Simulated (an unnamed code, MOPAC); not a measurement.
Process, species as SMILES: [c-]1ccsc1 → [c-]1cccs1

Wanted: isomerisation energy (enthalpy at 298 K), in kcal/mol. Terms: dispersion terms only where a functional's name holds one; 6-31G* and kin with 6d, 5d where marked; spin-orbit terms left out; non-relativistic. First-principles rows: single points at B3LYP-D3(BJ) geometries (unnamed code), with unscaled harmonic terms from B3LYP/6-31G* at its own minima. Semi-empirical rows: MOPAC heats of formation at their own minima for 298 K. Anions need diffuse functions, which STO-3G, LANL2DZ, def2-SVP, cc-pVDZ and Pople sets without + lack.

| species | coefficient | E at B3LYP/6-31G* (unnamed code), Eh | E at PBE0/def2-TZVPD (unnamed code), Eh | H(298 K) - E, kcal/mol | heat of formation at PM3 (MOPAC), kcal/mol |
|---|---|---|---|---|---|
| [c-]1ccsc1 | -1 | -552.34184 | -552.11489 | 35.97 | 51.53 |
| [c-]1cccs1 | +1 | -552.35566 | -552.12919 | 36.12 | 41.89 |

 1 Eh = 627.5095 kcal/mol.

Task: Work the quantity out at each level.

Result: 
- B3LYP/6-31G*: the sum of coefficient times E is -0.01382 Eh, or -8.67 kcal/mol; the thermal terms add 0.15. Result: -8.5 kcal/mol.
- PBE0/def2-TZVPD: the sum of coefficient times E is -0.01430 Eh, or -8.97 kcal/mol; the thermal terms add 0.15. Result: -8.8 kcal/mol.
- PM3: the sum of coefficient times heat of formation is -9.64 kcal/mol; it needs no thermal term.
